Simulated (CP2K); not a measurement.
# [NO3]− (SMILES O=[N+]([O-])[O-]): DFTB2

What is the vertical ionisation energy of [NO3]− at DFTB2? 

The results are computed with CP2K 2026.2.

## Step 1: Starting point

[NO3]−: 4 atoms, total charge -1, spin state singlet. SMILES: `O=[N+]([O-])[O-]`. Geometry: relaxed at PBE0-D4/def2-TZVPD.

Bond lengths: O1–N2 1.247 Å, N2–O3 1.246 Å, N2–O4 1.246 Å. Angles: O1–N2–O3 120.0°, O1–N2–O4 120.0°, O3–N2–O4 120.0°.

## Step 2: The energy at DFTB2

File molecule.pdb:

```
HETATM    1 O    MOL A   1       0.297   0.524   1.092  1.00  0.00           O
HETATM    2 N    MOL A   1       0.000   0.000   0.000  1.00  0.00           N
HETATM    3 O    MOL A   1       0.470  -1.113  -0.305  1.00  0.00           O
HETATM    4 O    MOL A   1      -0.767   0.589  -0.786  1.00  0.00           O
END
```

File gas.inp:

```
&global
 project gas
 run_type ENERGY
 print_level MEDIUM
&end
&force_eval
 method QUICKSTEP
 &dft
  charge -1
  multiplicity 1
  &qs
   method DFTB
   eps_default 1.0E-10
   &dftb
    self_consistent T
    &parameter
     param_file_path DFTB/scc
     param_file_name scc_parameter
     uff_force_field uff_table
    &end
   &end
  &end
  # isolated system
  &poisson
   periodic NONE
   poisson_solver ANALYTIC
  &end
  &scf
   scf_guess ATOMIC
   eps_scf 1.0E-06
   max_scf 30
   &ot ON
    minimizer DIIS
    preconditioner FULL_SINGLE_INVERSE
   &end
   &outer_scf
    eps_scf 1.0E-06
    max_scf 8
   &end
  &end
  &print
   &moments
    periodic F
    reference COM
    max_moment 1
   &end
   &mo_cubes
    nlumo 5
    nhomo -1
    write_cube F
   &end
   &hirshfeld OFF
   &end
  &end
 &end
 # atoms, cell and kinds
 &subsys
  # vacuum box
  &cell
   abc [angstrom] 13.2 13.7 13.9
   periodic NONE
  &end
  &topology
   coord_file_name molecule.pdb
   coord_file_format PDB
   conn_file_format OFF
   &center_coordinates
   &end
  &end
 &end
&end
```

On the command line:

```bash
$ OMP_NUM_THREADS=1 cp2k.psmp -i gas.inp -o gas.out
```

The program printed:

```text
CP2K| version string:                                       CP2K version 2026.2
[...]
 GLOBAL| Method name                                                        CP2K
[...]
 GLOBAL| Run type                                                         ENERGY
[...]
                             - Atoms:                                          4
[...]
                             - Spherical basis functions:                     16
[...]
 Number of electrons:                                                         24
[...]
     1 OT DIIS     0.80E-01    0.0     0.27433142       -10.2715056700 -1.03E+01
[...]
    21 OT DIIS     0.80E-01    0.0     0.00000065       -12.3570292732 -6.72E-11
  *** SCF run converged in    21 steps ***
[...]
 TB_DIPOLE| Moment [Debye]         -0.00086109      -0.00248891      -0.00612770
 TB_DIPOLE| Derivative [a.u.]       0.00000000       0.00000000       0.00000000
 *** WARNING in qs_scf_post_tb.F:608 :: Printing of MO cube files not ***
 *** implemented for TB methods.                                      ***
 ENERGY| Total FORCE_EVAL ( QS ) energy [hartree]            -12.357029273161929
[...]
```

It took 0.32 s on 1 thread of Arm Neoverse V2, shared host.

## Step 3: Doublet neutral NO3 at the same level

molecule.pdb is that of step 2.

File mol.inp:

```
&GLOBAL
 PROJECT mol
 RUN_TYPE ENERGY
 PRINT_LEVEL MEDIUM
&END GLOBAL

&FORCE_EVAL
 METHOD QUICKSTEP
 &DFT
  MULTIPLICITY 2
  UKS T
  &QS
   METHOD DFTB
   EPS_DEFAULT 1.0E-10
   &DFTB
    SELF_CONSISTENT T
    &PARAMETER
     PARAM_FILE_PATH DFTB/scc
     PARAM_FILE_NAME scc_parameter
     UFF_FORCE_FIELD uff_table
    &END PARAMETER
   &END DFTB
  &END QS
  &POISSON
   PERIODIC NONE
   POISSON_SOLVER ANALYTIC
  &END POISSON
  &SCF
   SCF_GUESS ATOMIC
   EPS_SCF 1.0E-06
   MAX_SCF 30
   &OT
    MINIMIZER DIIS
    PRECONDITIONER FULL_SINGLE_INVERSE
   &END OT
   &OUTER_SCF
    EPS_SCF 1.0E-06
    MAX_SCF 8
   &END OUTER_SCF
  &END SCF
  &PRINT
   &MOMENTS
    PERIODIC F
    REFERENCE COM
    MAX_MOMENT 1
   &END MOMENTS
   &MO_CUBES
    NLUMO 5
    NHOMO -1
    WRITE_CUBE F
   &END MO_CUBES
   &HIRSHFELD OFF
   &END HIRSHFELD
  &END PRINT
 &END DFT
 &SUBSYS
  &CELL
   ABC 13.2 13.7 13.9
   PERIODIC NONE
  &END CELL
  &TOPOLOGY
   COORD_FILE_NAME molecule.pdb
   COORD_FILE_FORMAT PDB
   CONN_FILE_FORMAT OFF
   &CENTER_COORDINATES
   &END CENTER_COORDINATES
  &END TOPOLOGY
 &END SUBSYS
&END FORCE_EVAL
```

On the command line:

```bash
$ OMP_NUM_THREADS=1 cp2k.psmp mol.inp > mol.out
```

The program printed:

```text
CP2K| version string:                                       CP2K version 2026.2
[...]
 GLOBAL| Method name                                                        CP2K
[...]
 GLOBAL| Run type                                                         ENERGY
[...]
                             - Atoms:                                          4
[...]
                             - Spherical basis functions:                     16
[...]
 Number of electrons:                                                         12
[...]
     1 OT DIIS     0.80E-01    0.0     0.15921480       -10.1871683970 -1.02E+01
[...]
    15 OT DIIS     0.80E-01    0.0     0.00000100       -12.2187695716 -1.46E-10
  *** SCF run converged in    15 steps ***
[...]
 TB_DIPOLE| Moment [Debye]          0.00017330      -0.00088165      -0.00212403
 TB_DIPOLE| Derivative [a.u.]       0.00000000       0.00000000       0.00000000
 *** WARNING in qs_scf_post_tb.F:608 :: Printing of MO cube files not ***
 *** implemented for TB methods.                                      ***
 ENERGY| Total FORCE_EVAL ( QS ) energy [hartree]            -12.218769571558077
[...]
```

It took 0.99 s on 1 thread of Arm Neoverse V2, shared host.

## Step 4: Results

At DFTB2:

| quantity | value |
| --- | --- |
| singlet [NO3]−: total energy | -12.35703 Eh |
| doublet neutral NO3: total energy | -12.21877 Eh |
| doublet neutral NO3: dipole moment (from atomic charges alone) | 0.00 D |
| vertical detachment energy (to the doublet neutral) | 3.762 eV |

In words: The vertical ionisation energy comes to 3.76 eV (363 kJ/mol).
